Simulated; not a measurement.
Cost and result for the atomization energy of C3H5FO (`C=C(F)OC`) (10 atoms, 9 bonds).

Z-matrix (Å, degrees):
```
C
O 1 1.424
H 1 1.088 2 105.8
H 1 1.091 2 111.3 3 -119.2
H 1 1.094 2 110.5 3 118.6
C 2 1.328 1 116.4 3 -176.3
F 6 1.339 2 113.0 1 -44.7
C 6 1.321 2 125.6 1 138.0
H 8 1.079 6 119.4 2 -4.7
H 8 1.079 6 120.1 2 173.5
```

Charge 0, multiplicity 1. The structure was optimised at the PBE0-D4/def2-TZVP level. It is one conformer, not always the lowest. Program: an electronic-structure code. All runs use 4 threads of an Intel Xeon Platinum 8259CL on a shared host. Times are those of one run each, without the atoms' runs, and a repeat can differ threefold. Electronic energies, without spin–orbit coupling; frozen cores. CCSD(T)/CBS adds CCSD(T) − MP2 in def2-TZVPP to the MP2 limit, and its time is that of the two runs behind it. T1 = 0.012.

CCSD(T)/CBS is a level of theory with its own doubt, some kJ/mol a heavy atom from the limit and from the frozen cores, so smaller differences don't rank the functionals.

```
                             level  functions  wall time
              revPBE-D4/def2-TZVPP        225      1.4 s
                PBE0-D4/def2-TZVPP        225      1.9 s
               BHLYP-D4/def2-TZVPP        225        2 s
           CAM-B3LYP-D4/def2-TZVPP        225      2.2 s
r2SCAN-D4/def2-TZVPP (with forces)        225      2.9 s
             r2SCANh-D4/def2-TZVPP        225        3 s
                  CCSD(T)/def2-SVP         95      3.2 s
               PBE-QIDH/def2-TZVPP        225      3.8 s
                 B2PLYP/def2-TZVPP        225      3.9 s
  ωB97M-V/def2-TZVPP (with forces)        225      6.5 s
                    MP2/def2-QZVPP        435       15 s
                CCSD(T)/def2-TZVPP        225       61 s
                 CCSD(T)/CBS(def2)          –       75 s
```

Q: What atomization energy does each give, and how far from CCSD(T)/CBS? (An estimate is asked.)

A: the program gave:
```tsv
level	atomization (kJ/mol)	difference from CCSD(T)/CBS	per bond
revPBE-D4/def2-TZVPP	4049.3	20.1	2.2
PBE0-D4/def2-TZVPP	4062.8	33.6	3.7
BHLYP-D4/def2-TZVPP	3879.6	-149.6	-16.6
CAM-B3LYP-D4/def2-TZVPP	4062.7	33.5	3.7
r2SCAN-D4/def2-TZVPP (with forces)	4056.9	27.7	3.1
r2SCANh-D4/def2-TZVPP	4021.6	-7.6	-0.8
CCSD(T)/def2-SVP	3851.2	-178.0	-19.8
PBE-QIDH/def2-TZVPP	4013.2	-16.0	-1.8
B2PLYP/def2-TZVPP	3999.9	-29.3	-3.3
ωB97M-V/def2-TZVPP (with forces)	4049.5	20.3	2.3
MP2/def2-QZVPP	4081.6	52.4	5.8
CCSD(T)/def2-TZVPP	3928.4	-100.8	-11.2
CCSD(T)/CBS(def2)	4029.2	0.0	0.0
```

At CCSD(T), def2-SVP lies −178.0 kJ/mol from the extrapolated value and def2-TZVPP −100.8 kJ/mol: correlation converges slowly with the basis, and small sets miss more of it in the bonded molecule than in its fragments. From r2SCAN to r2SCAN0 (25 % exact exchange), in def2-TZVPP and without D4, the atomization energy moves by −86.5 kJ/mol: exact exchange takes away binding that semilocal exchange gives to molecules. The D4 term adds +23.3 kJ/mol with B3LYP and +12.2 kJ/mol with PBE0; it sums over pairs of atoms, weighted by their polarisabilities, and B3LYP, whose exchange is more repulsive, gets the larger term.

B3LYP here is the variant with VWN-RPA as its local correlation; programs differ in this.
